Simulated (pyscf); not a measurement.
H₃C–Zn–NH₂ (SMILES [CH3][Zn][NH2]) + NH₃ (SMILES N) → H₃C–Zn–NH₂ (SMILES [CH3][Zn][NH2]) + NH₃ (SMILES N) (four-centre exchange; singlet surface; N–Zn, H–N broken, N–Zn, H–N formed). PySCF, gas phase, ωB97X-D3(BJ)/def2-SVP geometries. Energies in kcal/mol from the separated reactants.

```tsv
level	barrier	reaction energy
PBE/def2-TZVP	2.8	0.0
r²SCAN/def2-TZVP	1.9	0.0
B3LYP-D3(BJ)/def2-TZVP	4.4	0.0
PBE0-D3(BJ)/def2-TZVP	…	0.0
M06-2X/def2-TZVP	…	0.0
HF/def2-TZVP	14.3	0.0
```

Complete the blanks.


- PBE0-D3(BJ)/def2-TZVP, barrier: 1.8
- M06-2X/def2-TZVP, barrier: 0.2

The functionals in the table span 4.3 kcal/mol in this barrier, from M06-2X to B3LYP-D3(BJ). On the reactant side the descent ends in an adduct with a N–Zn contact, 10.3 kcal/mol under the separated species and 14.0 kcal/mol under the saddle by def2-TZVP single points at ωB97X-D3(BJ)/def2-TZVP. On the product side the descent ends in an adduct with a N–Zn contact, 10.5 kcal/mol under the separated species and 14.2 kcal/mol under the saddle by def2-TZVP single points at ωB97X-D3(BJ)/def2-TZVP. What is counted as formed (N–Zn) is already present as a longer contact in the reactant adduct; forming that adduct is a step of its own. What is counted as broken (N–Zn) persists as a longer contact in the product adduct; parting that adduct is a step of its own. This is the saddle that the search found; another between the same sides may lie lower. Elements up to Kr have no core potential and no relativistic terms here.
